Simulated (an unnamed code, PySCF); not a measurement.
System: C2H4N, charge 0, multiplicity 2. It need not be the lowest isomer of its formula. SMILES: C1C[N]1
Geometry: optimised at B3LYP-D3(BJ)/def2-TZVP (unnamed code).


Property: enthalpy of formation at 298 K (from the atomisation energy, B3LYP-D3(BJ)/def2-TZVP harmonic zero-point and thermal terms from PySCF, and the atoms' enthalpies of formation in the G2/97 table; no spin-orbit terms, and no core term in the frozen-core levels), in kJ/mol. Valence correlation only, unless marked. UHF or UKS for open shells. Spin-orbit coupling is left out. Non-relativistic. The coupled-cluster limit lacks core correlation, which all-electron functionals hold. CBS(X,Y): correlation extrapolated as X^-3; Hartree-Fock from the larger set. The bracket is a focal-point correction in the basis named.

| level | program | enthalpy of formation at 298 K (kJ/mol) |
|---|---|---|
| HF/6-31G | unnamed code | 1258.5 |
| RI-HF/aug-cc-pVTZ | unnamed code | 1067.9 |
| TPSSh-D4/def2-TZVPD | PySCF + dftd4 | 257.7 |
| TPSSh/def2-TZVPD | PySCF | 267.1 |
| CAM-B3LYP-D3(BJ)/def2-TZVPD | unnamed code + dftd3 | 273.0 |
| RPA@PBE/cc-pVQZ | unnamed code | 443.1 |
| MP2/cc-pVDZ | unnamed code | 501.4 |
| SCS-MP2/cc-pVDZ | unnamed code | 512.6 |
| CCSD(T)/cc-pVTZ | unnamed code | 382.6 |
| RI-MP2/CBS(cc-pVTZ,cc-pVQZ)+[CCSD(T)-MP2]/cc-pVTZ | unnamed code | 309.8 |
